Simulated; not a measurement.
Input (X2C-CCSD(T)/cc-pVTZ-DK):

Input:
```yaml
crystal:
  periodic: [false, false, false]
  atoms:
    - {symbol: O, position_ang: [0.02020823, 1.01983024, 0.03651820]}
    - {symbol: H, position_ang: [-0.91858206, 1.34752059, 0.03195986]}
    - {symbol: Cl, position_ang: [0.04452448, -0.55918603, -0.01906502]}
basis:
  gaussian:
    orbitals: cc-pVTZ-DK
total_charge: 1
magnetization: {spin_polarized: true, initial_magnetization: 1}
correlation: {method: ccsd_t, electrons: outside_noble_gas}
```

End of the output:

```
mean field evaluation 2: about -14582.1298 eV, gradient 3.1e1 eV
mean field evaluation 4: about -14585.2640 eV, gradient 2.4e0 eV
mean field evaluation 8: about -14585.3131 eV, gradient 7.1e-2 eV
mean field evaluation 16: about -14582.1275 eV, gradient 3.1e1 eV
mean field evaluation 32: about -14585.3134 eV, gradient 5.7e-3 eV
mean field evaluation 64: about -14584.9089 eV, gradient 3.3e0 eV
mean field evaluation 96: about -14584.5883 eV, gradient 8.6e0 eV
mean field evaluation 128: about -14580.1596 eV, gradient 2.0e0 eV
mean field evaluation 160: about -14570.6493 eV, gradient 4.7e1 eV
mean field evaluation 192: about -14585.3094 eV, gradient 1.5e-1 eV
mean field evaluation 224: about -14580.1086 eV, gradient 1.1e-3 eV
mean field -14585.31340157 eV, -536.0003812272 hartree, gradient 2.4e-6 eV, S^2 0.775632; 10 other end points of the search recorded, 0 dependent functions left out
determinant -14585.31340157 eV, -536.0003812272 hartree, with singles and doubles -14597.19626511 eV, -536.4370684076 hartree
determinant -14584.62135010 eV, -535.9749488047 hartree, with singles and doubles -14596.21206871 eV, -536.4008998571 hartree
6 core orbitals not correlated
reference -14585.31340157 eV, -536.0003812272 hartree; 7, 6 occupied and 65, 66 virtual orbitals, 465 factors
second order -11.35396833 eV of doubles, -0.00000000 eV of singles
coupled cluster: 0.24 GiB planned
cycle   1  -11.81725285 eV  change   -8.8e-1 eV  update   1.6e-2
cycle   2  -11.84429599 eV  change   -2.7e-2 eV  update   3.3e-3
cycle   3  -11.84263224 eV  change    1.7e-3 eV  update   1.6e-3
cycle   4  -11.84290089 eV  change   -2.7e-4 eV  update   7.1e-4
cycle   5  -11.84309580 eV  change   -1.9e-4 eV  update   4.3e-4
cycle   6  -11.84294959 eV  change    1.5e-4 eV  update   1.9e-4
cycle   7  -11.84306833 eV  change   -1.2e-4 eV  update   7.3e-5
cycle   8  -11.84303530 eV  change    3.3e-5 eV  update   2.5e-5
cycle   9  -11.84302911 eV  change    6.2e-6 eV  update   1.0e-5
perturbative correction -0.51512911 eV, -0.0189306458 hartree
Total energy: -14597.67155980 eV, -536.4545351654 hartree
Relativity: scalar
```
